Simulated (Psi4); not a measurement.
# C3H2O (2-cyclopropen-1-one): PBE/def2-SVPD

Aim: the vertical ionisation energy of C3H2O (2-cyclopropen-1-one) at PBE/def2-SVPD, from 2 runs. 

The results are computed with Psi4 1.11.

### 1 The system as given

C3H2O: 6 atoms, total charge 0, spin state singlet. As SMILES, `O=c1cc1`. Geometry: relaxed at PBE0-D4/def2-TZVP.

Bond lengths: O1–C2 1.196 Å, C2–C3 1.424 Å, C2–C4 1.424 Å, C3–C4 1.339 Å, C3–H5 1.083 Å, C4–H6 1.083 Å. Angles: O1–C2–C3 152.0°, O1–C2–C4 152.0°, C3–C2–C4 56.1°, C2–C3–C4 62.0°, C2–C4–C3 62.0°, C2–C3–H5 154.0°, C4–C3–H5 144.1°, C2–C4–H6 154.0°, C3–C4–H6 144.1°.

### 2 Energy and forces at PBE/def2-SVPD

Input file job.inp:

```
memory 2200 mb

molecule geom {
  0 1
  O     -0.019410    -1.860760     0.851810
  C     -0.008060    -0.772930     0.353820
  C      0.589100     0.229390    -0.462270
  C     -0.581400     0.509900     0.123850
  H      1.361720     0.623210    -1.110520
  H     -1.341940     1.271190     0.243330
  symmetry c1
  no_reorient
  no_com
}

set basis def2-SVPD
set puream true
set e_convergence 1e-09
set d_convergence 1e-08
set scf_type pk
set dft_radial_points 99
set dft_spherical_points 590

result, w = gradient("pbe", return_wfn=True)
oeprop(w, "LOWDIN_CHARGES", "MULLIKEN_CHARGES", "QUADRUPOLE")
```

Command:

```bash
$ psi4 -n 1 job.inp job.out
```

job.out:

```text
[...]
  Running in c1 symmetry.
[...]
  Nuclear repulsion =   96.039462952023001
[...]
  Multiplicity = 1
[...]
  Nalpha       = 14
  Nbeta        = 14
[...]
    Number of basis functions: 99
[...]
   @RKS iter   1:  -190.00883235297863    8.74439e-02   7.63281e-03 DIIS/ADIIS
[...]
   @RKS iter  12:  -190.29765013982342   -4.14957e-12   1.37981e-09 DIIS
[...]
    Orbital Energies [Eh]
    ---------------------
    Doubly Occupied:
       1A    -18.751516     2A    -10.003192     3A     -9.961597
       4A     -9.960953     5A     -0.949982     6A     -0.848128
       7A     -0.546504     8A     -0.533182     9A     -0.416665
      10A     -0.402785    11A     -0.383221    12A     -0.350816
      13A     -0.280577    14A     -0.206695
[...]
  @RKS Final Energy:  -190.29765013982342
   => Energetics <=
    Nuclear Repulsion Energy =             96.0394629520230012
    One-Electron Energy =                -447.4028171839971719
    Two-Electron Energy =                 186.3487093483257979
    DFT Exchange-Correlation Energy =     -25.2830052561750165
    Empirical Dispersion Energy =           0.0000000000000000
    VV10 Nonlocal Energy =                  0.0000000000000000
    Total Energy =                       -190.2976501398234177
[...]
  -Total Gradient:
     Atom            X                  Y                   Z
    ------   -----------------  -----------------  -----------------
       1        0.000272945226     0.026249246997    -0.012015233483
       2       -0.000043275276    -0.004333610262     0.001981839431
       3       -0.014504850517    -0.000785755672     0.009188803567
       4        0.014412663193    -0.007720419288    -0.005292469808
       5       -0.008351742216    -0.004719555653     0.007215545743
       6        0.008214271208    -0.008688795641    -0.001078994079
[...]
 Multipole Moments:
 ------------------------------------------------------------------------------------
     Multipole            Electronic (a.u.)      Nuclear  (a.u.)        Total (a.u.)
 ------------------------------------------------------------------------------------
 L = 1.  Multiply by 2.5417464519 to convert [e a0] to [Debye]
 Dipole X            :          0.2755173           -0.2601397            0.0153776
 Dipole Y            :         26.4050915          -24.9321394            1.4729521
 Dipole Z            :        -12.0876413           11.4133600           -0.6742813
 Magnitude           :                                                    1.6200246
 L = 2.  Multiply by 1.3450342976 to convert [e a0^2] to [Debye ang]
 Quadrupole XX       :        -43.0194284           27.7431624          -15.2762660
 Quadrupole XY       :          4.9595091           -5.3524503           -0.3929412
[...]
  Mulliken Charges: (a.u.)
   Center  Symbol    Alpha    Beta     Spin     Total
       1     O     4.20770  4.20770  0.00000 -0.41541
       2     C     2.70435  2.70435  0.00000  0.59130
       3     C     2.91236  2.91236  0.00000  0.17529
       4     C     2.91235  2.91235  0.00000  0.17530
       5     H     0.63162  0.63162  0.00000 -0.26324
       6     H     0.63162  0.63162  0.00000 -0.26324
   Total alpha = 14.00000, Total beta = 14.00000, Total charge =  0.00000
  Lowdin Charges: (a.u.)
   Center  Symbol    Alpha    Beta     Spin     Total
[...]
```

Wall time 33 s (1 thread of Intel Xeon Platinum 8259CL at 2.50GHz (Skylake/Cascade Lake), shared host); peak memory 0.85 GiB.

### 3 The doublet cation: a single-point energy at UPBE/def2-SVPD

Input file job.inp:

```
memory 2200 mb

molecule m {
  1 2
  O     -0.03667958    -3.51632678     1.60968761
  C     -0.01523119    -1.46062601     0.66862290
  C      1.11323766     0.43348428    -0.87356370
  C     -1.09868677     0.96357135     0.23404258
  H      2.57327786     1.17769622    -2.09857866
  H     -2.53589908     2.40220095     0.45982706
  units au
  symmetry c1
}

set basis def2-SVPD
set reference uks
set puream true
set e_convergence 1e-09
set d_convergence 1e-08
set scf_type pk
set dft_radial_points 99
set dft_spherical_points 590
set maxiter 100

energy('pbe')
print_variables()
```

Command:

```bash
$ psi4 job.inp job.out -n 1
```

job.out:

```text
[...]
  Running in c1 symmetry.
[...]
  Nuclear repulsion =   96.039462989063168
[...]
  Multiplicity = 2
[...]
  Nalpha       = 14
  Nbeta        = 13
[...]
    Number of basis functions: 99
[...]
   @UKS iter   1:  -189.83272743413866    2.63548e-01   4.77521e-03 DIIS/ADIIS
[...]
   @UKS iter  13:  -189.94802879487023   -4.29168e-12   8.52811e-10 DIIS
[...]
   @S^2 Observed:                7.532304731E-01
[...]
    Orbital Energies [Eh]
    ---------------------
    Alpha Occupied:
       1A    -19.126427     2A    -10.308906     3A    -10.255353
       4A    -10.254717     5A     -1.295321     6A     -1.148723
       7A     -0.817629     8A     -0.797420     9A     -0.732565
      10A     -0.703253    11A     -0.696741    12A     -0.638089
      13A     -0.578717    14A     -0.548490
    Alpha Virtual:
      15A     -0.345468    16A     -0.299403    17A     -0.184040
      18A     -0.181300    19A     -0.150725    20A     -0.140059
      21A     -0.116915    22A     -0.093347    23A     -0.080387
      24A     -0.062036    25A     -0.030673    26A     -0.018618
[...]
  @UKS Final Energy:  -189.94802879487023
   => Energetics <=
    Nuclear Repulsion Energy =             96.0394629890631677
    One-Electron Energy =                -439.0447311413192892
    Two-Electron Energy =                 177.9787479752820616
    DFT Exchange-Correlation Energy =     -24.9215086178961762
    Empirical Dispersion Energy =           0.0000000000000000
    VV10 Nonlocal Energy =                  0.0000000000000000
    Total Energy =                       -189.9480287948702255
[...]
 Multipole Moments:
 ------------------------------------------------------------------------------------
     Multipole            Electronic (a.u.)      Nuclear  (a.u.)        Total (a.u.)
 ------------------------------------------------------------------------------------
 L = 1.  Multiply by 2.5417464519 to convert [e a0] to [Debye]
 Dipole X            :         -0.0139161            0.0287115            0.0147954
 Dipole Y            :         -1.3332596            2.7504424            1.4171828
 Dipole Z            :          0.6103175           -1.2590672           -0.6487497
 Magnitude           :                                                    1.5586860
[...]
```

Wall time 39 s (1 thread of Intel Xeon Platinum 8259CL at 2.50GHz (Skylake/Cascade Lake), shared host); peak memory 0.86 GiB.

### 4 Summary of results

Level: PBE/def2-SVPD.

| quantity | value |
| --- | --- |
| singlet C3H2O: total energy | -190.29765 Eh |
| singlet C3H2O: dipole moment | 4.12 D |
| singlet C3H2O: HOMO energy | -5.62 eV |
| singlet C3H2O: LUMO energy | -2.36 eV |
| singlet C3H2O: HOMO–LUMO gap | 3.26 eV |
| singlet C3H2O: largest force on an atom | 1.485 eV/Å |
| doublet cation: total energy | -189.94803 Eh |
| doublet cation: HOMO energy (highest over α and β) | -14.93 eV |
| doublet cation: LUMO energy (lowest over α and β) | -13.43 eV |
| doublet cation: ⟨S²⟩ | 0.753 |
| vertical ionisation energy (to the doublet cation) | 9.514 eV |

Removing an electron at fixed nuclei costs 9.51 eV (219 kcal/mol). The largest force (singlet C3H2O) is 1.48 eV/Å: the shape isn't a stationary point for this species at this level. −ε(HOMO) before ionisation, 5.62 eV, is 3.89 eV below this ionisation energy.
